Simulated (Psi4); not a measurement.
# NClO (nitrosyl chloride): r2SCAN/aug-pcseg-3 (density fitting, sweep point 4)

Aim: the vertical singlet–triplet gap of NClO (nitrosyl chloride) at r2SCAN/aug-pcseg-3 (density fitting, sweep point 4), from 2 runs. 

The results are computed with Psi4 1.11.

### 1 The structure to begin with

NClO has 3 atoms, charge 0, and is taken as a singlet. As SMILES, `O=NCl`. The coordinates come from a PBE0-D4/def2-TZVP relaxation.

Bond lengths: O1–N2 1.127 Å, N2–Cl3 1.944 Å. Angles: O1–N2–Cl3 113.9°.

### 2 A single-point energy at r2SCAN/aug-pcseg-3 (density fitting, sweep point 4)

Input file clno.dat:

```
memory 1.6 GB

molecule {
  0 1
  O      1.88987730    -0.63935104     0.97109246
  N      0.09836024    -1.13298530    -0.06772778
  Cl    -1.98823755     1.77237413    -0.90336468
  units bohr
  symmetry c1
}

set basis aug-pcseg-3
set puream true
set scf_type df
set dft_radial_points 99
set dft_spherical_points 590

E, wfn = energy('r2scan', return_wfn=True)
print_variables()
```

Started as:

```bash
$ psi4 -n 1 clno.dat clno.out
```

clno.out:

```text
[...]
  Running in c1 symmetry.
[...]
  Nuclear repulsion =   86.249462504847045
[...]
  Multiplicity = 1
[...]
  Nalpha       = 16
  Nbeta        = 16
[...]
    Number of basis functions: 259
[...]
   @DF-RKS iter   1:  -590.04897877835231   -2.56050e-01   1.44576e-03 ADIIS/DIIS
[...]
   @DF-RKS iter   8:  -590.09232062388696   -6.10335e-07   4.10643e-07 DIIS
[...]
    Orbital Energies [Eh]
    ---------------------
    Doubly Occupied:
       1A   -101.168374     2A    -19.125160     3A    -14.386542
       4A     -9.361444     5A     -7.103464     6A     -7.097608
       7A     -7.095284     8A     -1.273657     9A     -0.797620
      10A     -0.669963    11A     -0.537722    12A     -0.537321
      13A     -0.506721    14A     -0.303122    15A     -0.292444
      16A     -0.280513
[...]
  @DF-RKS Final Energy:  -590.09232062388696
   => Energetics <=
    Nuclear Repulsion Energy =             86.2494625048470454
    One-Electron Energy =                -983.8372141125678354
    Two-Electron Energy =                 351.0088107556092609
    DFT Exchange-Correlation Energy =     -43.5133797717754334
    Empirical Dispersion Energy =           0.0000000000000000
    VV10 Nonlocal Energy =                  0.0000000000000000
    Total Energy =                       -590.0923206238869625
[...]
 Multipole Moments:
 ------------------------------------------------------------------------------------
     Multipole            Electronic (a.u.)      Nuclear  (a.u.)        Total (a.u.)
 ------------------------------------------------------------------------------------
 L = 1.  Multiply by 2.5417464519 to convert [e a0] to [Debye]
 Dipole X            :         -0.2136686            0.7519124            0.5382438
 Dipole Y            :          0.1574283           -0.5940577           -0.4366294
 Dipole Z            :          0.0000000           -0.0000000            0.0000000
 Magnitude           :                                                    0.6930740
[...]
```

It took 79 s on 1 thread of Intel Xeon at 2.70GHz, shared host; peak memory 1.3 GiB.

### 3 The triplet at the same level

Input file job.inp:

```
memory 1.6 GB

molecule {
  0 3
  O      1.88987730    -0.63935104     0.97109246
  N      0.09836024    -1.13298530    -0.06772778
  Cl    -1.98823755     1.77237413    -0.90336468
  units au
  symmetry c1
}

set {
  reference            uks
  puream               true
  scf_type             df
  dft_radial_points    99
  dft_spherical_points 590
  maxiter              100
}

energy("r2scan/aug-pcseg-3")
print_variables()
```

Started as:

```bash
$ psi4 -n 1 job.inp job.out
```

job.out:

```text
[...]
  Running in c1 symmetry.
[...]
  Nuclear repulsion =   86.249462504847045
[...]
  Multiplicity = 3
[...]
  Nalpha       = 17
  Nbeta        = 15
[...]
    Number of basis functions: 259
[...]
   @DF-UKS iter   1:  -589.91615863129857   -1.23230e-01   1.87805e-03 DIIS/ADIIS
[...]
   @DF-UKS iter  10:  -590.01517043809235   -9.25888e-07   9.41971e-07 DIIS
[...]
   @S^2 Observed:                2.013470243E+00
[...]
    Orbital Energies [Eh]
    ---------------------
    Alpha Occupied:
       1A   -101.217896     2A    -19.096337     3A    -14.326130
       4A     -9.406994     5A     -7.158649     6A     -7.140022
       7A     -7.139666     8A     -1.245568     9A     -0.834683
      10A     -0.671480    11A     -0.538385    12A     -0.528174
      13A     -0.503009    14A     -0.330351    15A     -0.323707
      16A     -0.323343    17A     -0.190978
    Alpha Virtual:
      18A     -0.112513    19A      0.020246    20A      0.032522
      21A      0.041715    22A      0.042187    23A      0.066536
      24A      0.071195    25A      0.071975    26A      0.078043
[...]
  @DF-UKS Final Energy:  -590.01517043809235
   => Energetics <=
    Nuclear Repulsion Energy =             86.2494625048470454
    One-Electron Energy =                -983.6606247525085109
    Two-Electron Energy =                 350.9637138973092760
    DFT Exchange-Correlation Energy =     -43.5677220877402220
    Empirical Dispersion Energy =           0.0000000000000000
    VV10 Nonlocal Energy =                  0.0000000000000000
    Total Energy =                       -590.0151704380923547
[...]
 Multipole Moments:
 ------------------------------------------------------------------------------------
     Multipole            Electronic (a.u.)      Nuclear  (a.u.)        Total (a.u.)
 ------------------------------------------------------------------------------------
 L = 1.  Multiply by 2.5417464519 to convert [e a0] to [Debye]
 Dipole X            :         -0.7016621            0.7519124            0.0502503
 Dipole Y            :          0.5382050           -0.5940577           -0.0558527
 Dipole Z            :          0.0000000           -0.0000000            0.0000000
 Magnitude           :                                                    0.0751306
[...]
```

It took 2.5 min on 1 thread of Intel Xeon at 2.70GHz, shared host; peak memory 1.3 GiB.

### 4 Outcome

Level: r2SCAN/aug-pcseg-3 (density fitting, sweep point 4).

```
                                        quantity          value
                           singlet: total energy  -590.09232 Eh
                          singlet: dipole moment         1.76 D
                            singlet: HOMO energy       -7.63 eV
                            singlet: LUMO energy       -4.74 eV
                          singlet: HOMO–LUMO gap        2.89 eV
                           triplet: total energy  -590.01517 Eh
                          triplet: dipole moment         0.19 D
     triplet: HOMO energy (highest over α and β)       -5.20 eV
                                   triplet: ⟨S²⟩          2.013
vertical energy of the triplet above the singlet       2.099 eV
```

What this shows: At this shape the triplet lies 2.10 eV (203 kJ/mol) above the singlet.
